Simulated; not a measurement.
# Scan of [H···H···SiH₂], singlet

Starting geometry:

```xyz
5

H    -2.4199    0.0549    0.0000
H    -1.6749    0.0549    0.0000
Si    0.0961    0.0549    0.0000
H     0.7083   -0.8194    1.0900
H     0.7083   -0.8194   -1.0900
```

From there H2 is moved from one fragment to the other while all else, the fragments' distance too, stays fixed; atoms are numbered as listed. Energies are in kcal/mol, counted from the starting geometry at the same level.

Basis cc-pVDZ. Only valence electrons are correlated (noble-gas cores frozen). R marks a restricted (for open shells ROHF) determinant, U an unrestricted one. Active spaces: valence = (8e, 8o) chosen from the atoms' valence shells.

Unrestricted rows (U) aren't spin-pure: their determinants' ⟨S²⟩ exceeds S(S+1) by up to 0.87, so they mix in states of higher spin, at the starting point too. Runs in a small pair space aren't shown, since their orbitals change along the scan.

Full CI isn't at hand for all of this; RCCSDTQ serves as the reference, and is uncertain by about the last step of the cluster series. The frozen core follows each run's orbitals, which can shift R against U totals by a few meV.

```
distance H1-H2 (Å)  RCCSDTQ  error UHF  error CISD  error RCCSD  error CASSCF (valence space)  error NEVPT2 (valence space)  error MRCISD (valence space)
             0.745      0.0        0.0         0.0          0.0                           0.0                           0.0                           0.0
             0.792      0.6        0.6         0.4          0.2                           0.1                          -0.1                           0.0
             0.887      5.3        0.6         1.5          0.7                           0.4                          -0.3                           0.0
             0.981     12.2       -1.9         3.2          1.5                           0.3                          -0.5                           0.0
             1.076     20.3       -6.0         5.7          2.6                          -0.1                          -0.5                           0.0
```

Errors are those of relative energies. In total energy the starting point itself misses RCCSDTQ by: UHF 100.5, CISD 8.7, RCCSD 2.7, CASSCF (valence space) 59.5, NEVPT2 (valence space) 18.8, MRCISD (valence space) 3.2 kcal/mol.

Spread of the error over the points with a reference, to 1.076 Å (largest less smallest): MRCISD (valence space) 0.1, CASSCF (valence space) 0.5, NEVPT2 (valence space) 0.5, RCCSD 2.6, CISD 5.7, UHF 6.6 kcal/mol.

Cost: 110 timed runs behind this (inputs of 5 atoms) needed 0.33 to 41 s of wall time each (median 2.5 s), on 1 to 2 threads of AMD EPYC 7R13, plus one NVIDIA H100 GPU for 10 of the runs. Among them: CCSD(T)/cc-pVDZ (10 runs), 0.46 to 3.7 s each on one thread; CCSDT(Q)/cc-pVDZ (10 runs), 3 to 18 s each on one thread; CCSDTQ/cc-pVDZ (10 runs), 16 to 41 s each on one NVIDIA H100 GPU, with 2 threads. Launch command of the longest: `dft run in.yaml --threads 2 --pin off --events-out ev --progress --plain --max-ram 24576MiB --backend cuda --devices 0, --max-vram 18GiB`. This isn't a like-for-like benchmark. The hosts and some GPUs were shared with other jobs. The program was a development build.
